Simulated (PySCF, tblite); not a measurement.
# H₁₃N₄O−, an ion with solvent molecules: NMR shifts, interaction energy, spin-spin couplings and core binding energies, part 2 of 4

tblite 0.8.0 and PySCF 2.14.0. Atoms count from 0, parts from 1. The steps go on from the part before.

## (5) Counterpoise and decomposition: wB97M-D3(BJ)/def2-SVPD

Job settings and geometry (Å):

```
{"job": {"kind": "inter", "xc": "wB97M-D3(BJ)", "basis": "def2-SVPD", "pairs": false}, "charge": -1, "multiplicity": 1, "parts": [{"atoms": "0-1", "charge": -1, "multiplicity": 1}, {"atoms": "2-5", "charge": 0, "multiplicity": 1}, {"atoms": "6-9", "charge": 0, "multiplicity": 1}, {"atoms": "10-13", "charge": 0, "multiplicity": 1}, {"atoms": "14-17", "charge": 0, "multiplicity": 1}]}
O     -1.083430    -0.148000    -1.288485
H     -1.933715     0.227729    -1.049359
N     -0.043728    -2.232739     0.410847
H     -0.529008    -1.520055    -0.175864
H      0.576425    -1.684689     1.004502
H      0.569243    -2.731744    -0.230516
N     -0.974364    -2.360636    -3.090622
H     -1.112083    -1.536792    -2.460958
H     -1.053887    -3.175898    -2.486436
H      0.004353    -2.323084    -3.367276
N      0.174272     0.950908    -3.616885
H     -0.337493     0.635927    -2.761372
H     -0.051943     0.256952    -4.326989
H      1.160469     0.814659    -3.406078
N      1.306385     0.855789    -0.094579
H      1.491177     1.750726    -0.542250
H      1.984456     0.209056    -0.492240
H      0.380547     0.541224    -0.467369
```

Method: wB97M-D3(BJ)/def2-SVPD interaction energy, counterpoise and uncorrected, gas phase.

What it wrote:

```text
part 1, own basis, geometry of the cluster
coarse grid: 7656 points
cycle   1  E = -75.5643687284  dE = -9.474e-02  |g| = 9.175e-01  |ddm| = 1.072e+00
cycle   2  E = -75.1433888600  dE =  4.210e-01  |g| = 1.693e+00  |ddm| = 1.677e+00
cycle   3  E = -75.7625596212  dE = -6.192e-01  |g| = 3.625e-02  |ddm| = 1.092e+00
cycle   4  E = -75.7629294614  dE = -3.698e-04  |g| = 1.217e-02  |ddm| = 7.036e-02
cycle   5  E = -75.7629589400  dE = -2.948e-05  |g| = 4.188e-03  |ddm| = 2.214e-02
cycle   6  E = -75.7629635754  dE = -4.635e-06  |g| = 5.100e-04  |ddm| = 1.088e-02
final grid: 16584 points
cycle   7  E = -75.7629533361  dE = -1.232e-07  |g| = 5.399e-04  |ddm| = 1.717e-03
cycle   8  E = -75.7629533034  dE =  3.261e-08  |g| = 7.756e-04  |ddm| = 1.008e-03
cycle   9  E = -75.7629534171  dE = -1.137e-07  |g| = 4.649e-05  |ddm| = 4.152e-04
cycle  10  E = -75.7629534203  dE = -3.213e-09  |g| = 2.085e-06  |ddm| = 3.433e-04
cycle  11  E = -75.7629534203  dE = -2.217e-12  |g| = 5.284e-07  |ddm| = 4.976e-06
converged SCF energy = -75.7629534203

part 2, own basis, geometry of the cluster
coarse grid: 12536 points
cycle   1  E = -56.5075676042  dE = -1.531e-01  |g| = 2.796e-01  |ddm| = 1.806e+00
cycle   2  E = -56.5161167681  dE = -8.549e-03  |g| = 2.397e-01  |ddm| = 7.807e-01
cycle   3  E = -56.5278534037  dE = -1.174e-02  |g| = 2.203e-02  |ddm| = 2.406e-01
cycle   4  E = -56.5279730349  dE = -1.196e-04  |g| = 4.806e-03  |ddm| = 3.448e-02
cycle   5  E = -56.5279834212  dE = -1.039e-05  |g| = 5.794e-04  |ddm| = 1.899e-02
cycle   6  E = -56.5279837068  dE = -2.856e-07  |g| = 9.432e-05  |ddm| = 4.955e-03
final grid: 27112 points
cycle   7  E = -56.5279707875  dE = -1.040e-08  |g| = 4.308e-05  |ddm| = 7.452e-04
cycle   8  E = -56.5279707891  dE = -1.552e-09  |g| = 2.722e-05  |ddm| = 3.589e-04
cycle   9  E = -56.5279707894  dE = -3.136e-10  |g| = 1.269e-05  |ddm| = 7.688e-05
converged SCF energy = -56.5279707894

part 3, own basis, geometry of the cluster
coarse grid: 12536 points
cycle   1  E = -56.5076245259  dE = -1.556e-01  |g| = 2.789e-01  |ddm| = 1.806e+00
cycle   2  E = -56.5160949190  dE = -8.470e-03  |g| = 2.393e-01  |ddm| = 7.795e-01
cycle   3  E = -56.5277953001  dE = -1.170e-02  |g| = 2.191e-02  |ddm| = 2.398e-01
cycle   4  E = -56.5279143905  dE = -1.191e-04  |g| = 4.800e-03  |ddm| = 3.456e-02
cycle   5  E = -56.5279248045  dE = -1.041e-05  |g| = 5.870e-04  |ddm| = 1.907e-02
cycle   6  E = -56.5279250953  dE = -2.908e-07  |g| = 9.401e-05  |ddm| = 4.995e-03
final grid: 27112 points
cycle   7  E = -56.5279265194  dE = -1.098e-08  |g| = 4.151e-05  |ddm| = 1.579e-03
cycle   8  E = -56.5279265211  dE = -1.644e-09  |g| = 2.371e-05  |ddm| = 5.357e-04
cycle   9  E = -56.5279265214  dE = -3.043e-10  |g| = 1.362e-05  |ddm| = 1.217e-04
converged SCF energy = -56.5279265214

part 4, own basis, geometry of the cluster
coarse grid: 12536 points
cycle   1  E = -56.5076460493  dE = -1.555e-01  |g| = 2.789e-01  |ddm| = 1.806e+00
cycle   2  E = -56.5161205227  dE = -8.474e-03  |g| = 2.393e-01  |ddm| = 7.799e-01
cycle   3  E = -56.5278199815  dE = -1.170e-02  |g| = 2.192e-02  |ddm| = 2.400e-01
cycle   4  E = -56.5279390992  dE = -1.191e-04  |g| = 4.800e-03  |ddm| = 3.454e-02
cycle   5  E = -56.5279495155  dE = -1.042e-05  |g| = 5.870e-04  |ddm| = 1.907e-02
cycle   6  E = -56.5279498067  dE = -2.912e-07  |g| = 9.419e-05  |ddm| = 5.008e-03
final grid: 27112 points
cycle   7  E = -56.5279451246  dE = -1.064e-08  |g| = 3.588e-05  |ddm| = 1.377e-03
cycle   8  E = -56.5279451261  dE = -1.524e-09  |g| = 1.497e-05  |ddm| = 4.077e-04
cycle   9  E = -56.5279451264  dE = -3.153e-10  |g| = 5.879e-06  |ddm| = 2.181e-04
converged SCF energy = -56.5279451264

part 5, own basis, geometry of the cluster
coarse grid: 12536 points
cycle   1  E = -56.5076353425  dE = -1.559e-01  |g| = 2.788e-01  |ddm| = 1.806e+00
cycle   2  E = -56.5160944471  dE = -8.459e-03  |g| = 2.393e-01  |ddm| = 7.798e-01
cycle   3  E = -56.5277893758  dE = -1.169e-02  |g| = 2.190e-02  |ddm| = 2.398e-01
cycle   4  E = -56.5279083834  dE = -1.190e-04  |g| = 4.799e-03  |ddm| = 3.464e-02
cycle   5  E = -56.5279188030  dE = -1.042e-05  |g| = 5.884e-04  |ddm| = 1.915e-02
cycle   6  E = -56.5279190952  dE = -2.922e-07  |g| = 9.415e-05  |ddm| = 5.032e-03
final grid: 27112 points
cycle   7  E = -56.5279109188  dE = -1.101e-08  |g| = 3.847e-05  |ddm| = 8.770e-04
cycle   8  E = -56.5279109204  dE = -1.603e-09  |g| = 1.839e-05  |ddm| = 3.613e-04
cycle   9  E = -56.5279109207  dE = -2.881e-10  |g| = 1.334e-05  |ddm| = 1.305e-04
converged SCF energy = -56.5279109207

part 1, own basis, relaxed alone
coarse grid: 7656 points
cycle   1  E = -75.5642290701  dE = -9.776e-02  |g| = 9.175e-01  |ddm| = 1.069e+00
cycle   2  E = -75.1410722340  dE =  4.232e-01  |g| = 1.695e+00  |ddm| = 1.676e+00
cycle   3  E = -75.7625854033  dE = -6.215e-01  |g| = 3.619e-02  |ddm| = 1.091e+00
cycle   4  E = -75.7629529493  dE = -3.675e-04  |g| = 1.216e-02  |ddm| = 7.035e-02
cycle   5  E = -75.7629821237  dE = -2.917e-05  |g| = 4.180e-03  |ddm| = 2.205e-02
cycle   6  E = -75.7629866765  dE = -4.553e-06  |g| = 5.068e-04  |ddm| = 1.080e-02
final grid: 16584 points
cycle   7  E = -75.7629737375  dE = -1.169e-07  |g| = 5.426e-04  |ddm| = 1.698e-03
cycle   8  E = -75.7629737028  dE =  3.476e-08  |g| = 7.814e-04  |ddm| = 1.003e-03
cycle   9  E = -75.7629738182  dE = -1.154e-07  |g| = 4.564e-05  |ddm| = 4.179e-04
cycle  10  E = -75.7629738213  dE = -3.099e-09  |g| = 2.093e-06  |ddm| = 3.381e-04
cycle  11  E = -75.7629738213  dE = -2.203e-12  |g| = 5.232e-07  |ddm| = 4.811e-06
converged SCF energy = -75.7629738213

part 2, own basis, relaxed alone
coarse grid: 12536 points
cycle   1  E = -56.5082413974  dE = -1.347e-01  |g| = 2.821e-01  |ddm| = 1.839e+00
cycle   2  E = -56.5166672730  dE = -8.426e-03  |g| = 2.423e-01  |ddm| = 7.839e-01
cycle   3  E = -56.5285985322  dE = -1.193e-02  |g| = 2.054e-02  |ddm| = 2.406e-01
cycle   4  E = -56.5287088158  dE = -1.103e-04  |g| = 4.766e-03  |ddm| = 3.583e-02
cycle   5  E = -56.5287193563  dE = -1.054e-05  |g| = 6.281e-04  |ddm| = 2.006e-02
cycle   6  E = -56.5287196722  dE = -3.159e-07  |g| = 9.162e-05  |ddm| = 5.379e-03
final grid: 27112 points
cycle   7  E = -56.5287110572  dE = -9.253e-09  |g| = 3.660e-05  |ddm| = 4.934e-04
cycle   8  E = -56.5287110585  dE = -1.250e-09  |g| = 1.995e-05  |ddm| = 2.282e-04
cycle   9  E = -56.5287110587  dE = -2.179e-10  |g| = 1.173e-05  |ddm| = 7.287e-05
converged SCF energy = -56.5287110587

part 3, own basis, relaxed alone: E = -56.5287110587 (as before)

part 4, own basis, relaxed alone: E = -56.5287110587 (as before)

part 5, own basis, relaxed alone: E = -56.5287110587 (as before)

cluster
final grid: 125016 points
cycle   1  E = -301.9453556715  dE = -6.383e-02  |g| = 2.166e-01  |ddm| = 5.259e+00
cycle   2  E = -301.9449147214  dE =  4.410e-04  |g| = 2.703e-01  |ddm| = 1.522e+00
cycle   3  E = -301.9579941148  dE = -1.308e-02  |g| = 1.891e-02  |ddm| = 2.936e-01
cycle   4  E = -301.9582107808  dE = -2.167e-04  |g| = 1.149e-02  |ddm| = 3.449e-01
cycle   5  E = -301.9582548779  dE = -4.410e-05  |g| = 3.697e-03  |ddm| = 7.346e-02
cycle   6  E = -301.9582594722  dE = -4.594e-06  |g| = 5.413e-04  |ddm| = 3.549e-02
cycle   7  E = -301.9582597655  dE = -2.933e-07  |g| = 1.392e-04  |ddm| = 7.032e-03
cycle   8  E = -301.9582597788  dE = -1.325e-08  |g| = 3.373e-05  |ddm| = 1.232e-03
cycle   9  E = -301.9582597799  dE = -1.070e-09  |g| = 1.631e-05  |ddm| = 3.603e-04
cycle  10  E = -301.9582597800  dE = -1.071e-10  |g| = 7.811e-06  |ddm| = 1.022e-04
converged SCF energy = -301.9582597800

part 1 in the basis of the cluster
final grid: 125016 points
cycle   1  E = -75.7644238904  dE = -1.463e-03  |g| = 8.476e-03  |ddm| = 9.168e-01
cycle   2  E = -75.7644795137  dE = -5.562e-05  |g| = 3.640e-03  |ddm| = 1.886e-01
cycle   3  E = -75.7644836445  dE = -4.131e-06  |g| = 4.089e-03  |ddm| = 5.010e-02
cycle   4  E = -75.7644874692  dE = -3.825e-06  |g| = 2.336e-04  |ddm| = 1.945e-02
cycle   5  E = -75.7644875855  dE = -1.164e-07  |g| = 4.683e-05  |ddm| = 6.936e-03
cycle   6  E = -75.7644875881  dE = -2.594e-09  |g| = 1.196e-05  |ddm| = 4.985e-04
cycle   7  E = -75.7644875883  dE = -1.464e-10  |g| = 2.225e-06  |ddm| = 8.917e-05
converged SCF energy = -75.7644875883

part 2 in the basis of the cluster
final grid: 125016 points
cycle   1  E = -56.5293577323  dE = -1.389e-03  |g| = 8.215e-03  |ddm| = 1.824e+00
cycle   2  E = -56.5293983643  dE = -4.063e-05  |g| = 1.683e-03  |ddm| = 3.785e-01
cycle   3  E = -56.5294004330  dE = -2.069e-06  |g| = 1.012e-03  |ddm| = 8.721e-02
cycle   4  E = -56.5294006726  dE = -2.395e-07  |g| = 1.350e-04  |ddm| = 2.482e-03
cycle   5  E = -56.5294006951  dE = -2.256e-08  |g| = 3.486e-05  |ddm| = 2.024e-03
cycle   6  E = -56.5294006966  dE = -1.435e-09  |g| = 9.834e-06  |ddm| = 3.465e-04
cycle   7  E = -56.5294006967  dE = -1.470e-10  |g| = 1.530e-06  |ddm| = 1.499e-04
converged SCF energy = -56.5294006967

part 3 in the basis of the cluster
final grid: 125016 points
cycle   1  E = -56.5293260952  dE = -1.401e-03  |g| = 8.255e-03  |ddm| = 1.825e+00
cycle   2  E = -56.5293675386  dE = -4.144e-05  |g| = 1.691e-03  |ddm| = 3.864e-01
cycle   3  E = -56.5293696700  dE = -2.131e-06  |g| = 9.901e-04  |ddm| = 9.039e-02
cycle   4  E = -56.5293698987  dE = -2.287e-07  |g| = 1.347e-04  |ddm| = 2.590e-03
cycle   5  E = -56.5293699200  dE = -2.138e-08  |g| = 3.370e-05  |ddm| = 2.094e-03
cycle   6  E = -56.5293699214  dE = -1.310e-09  |g| = 9.619e-06  |ddm| = 3.055e-04
cycle   7  E = -56.5293699215  dE = -1.407e-10  |g| = 1.551e-06  |ddm| = 1.423e-04
converged SCF energy = -56.5293699215

part 4 in the basis of the cluster
final grid: 125016 points
cycle   1  E = -56.5292750321  dE = -1.326e-03  |g| = 8.041e-03  |ddm| = 1.824e+00
cycle   2  E = -56.5293143711  dE = -3.934e-05  |g| = 1.661e-03  |ddm| = 3.810e-01
cycle   3  E = -56.5293163933  dE = -2.022e-06  |g| = 1.019e-03  |ddm| = 8.781e-02
cycle   4  E = -56.5293166357  dE = -2.423e-07  |g| = 1.312e-04  |ddm| = 2.486e-03
cycle   5  E = -56.5293166577  dE = -2.200e-08  |g| = 3.383e-05  |ddm| = 1.923e-03
cycle   6  E = -56.5293166590  dE = -1.358e-09  |g| = 9.599e-06  |ddm| = 3.456e-04
cycle   7  E = -56.5293166592  dE = -1.391e-10  |g| = 1.531e-06  |ddm| = 1.469e-04
converged SCF energy = -56.5293166592

part 5 in the basis of the cluster
final grid: 125016 points
cycle   1  E = -56.5293499538  dE = -1.438e-03  |g| = 8.351e-03  |ddm| = 1.702e+00
cycle   2  E = -56.5293928962  dE = -4.294e-05  |g| = 1.697e-03  |ddm| = 3.527e-01
cycle   3  E = -56.5293951503  dE = -2.254e-06  |g| = 9.184e-04  |ddm| = 8.185e-02
cycle   4  E = -56.5293953492  dE = -1.990e-07  |g| = 1.407e-04  |ddm| = 2.266e-03
cycle   5  E = -56.5293953699  dE = -2.071e-08  |g| = 3.243e-05  |ddm| = 1.928e-03
cycle   6  E = -56.5293953711  dE = -1.178e-09  |g| = 9.310e-06  |ddm| = 2.808e-04
cycle   7  E = -56.5293953712  dE = -1.287e-10  |g| = 1.577e-06  |ddm| = 1.205e-04
converged SCF energy = -56.5293953712

Interaction energy (kcal/mol)
  counterpoise      -53.815
  uncorrected       -58.368
  dispersion part    -5.942
  deformation         1.951
  binding           -51.863

Decomposition of the uncorrected value (kcal/mol)
  electrostatic     -84.294
  Pauli              80.022
  orbital           -48.153
  dispersion         -5.942

Charge of each part in the cluster: -0.893 -0.026 -0.028 -0.027 -0.026
```

It took 78 s on 1 thread of Intel Xeon 6975P-C, shared host; peak memory 0.84 GiB.

Contacts at this geometry (a selection, picked against the atoms' radii; other short pairs can be missing):

| atoms | distance (Å) | kind (by distance and angle) | angle (°) |
| --- | --- | --- | --- |
| H17···O0 | 1.81 | hydrogen bond | 172 |
| H7···O0 | 1.82 | hydrogen bond | 171 |
| H11···O0 | 1.83 | hydrogen bond | 171 |
| H3···O0 | 1.85 | hydrogen bond | 170 |

The decomposition goes in steps from the parts' own densities: electrostatics between them unchanged, then the rise on making their orbitals orthogonal (called Pauli here; it holds the exchange-correlation between the parts too, so it can be small or negative at long range), then orbital relaxation, then the dispersion term. Charges of the parts share the cluster's density out in proportion to the parts' own densities.

The SCF energies in the log hold no dispersion term; the tabulated energies do.

The parts:

| part | SMILES | deformation (kcal/mol) | HOMO alone (eV) | charge in the cluster (e) |
| --- | --- | --- | --- | --- |
| 1 | [OH-] | 0.01 | -1.76 | -0.893 |
| 2 | N | 0.46 | -10.26 | -0.026 |
| 3 | N | 0.49 | -10.26 | -0.028 |
| 4 | N | 0.48 | -10.26 | -0.027 |
| 5 | N | 0.50 | -10.26 | -0.026 |

(Part 2 of 4 ends here.)
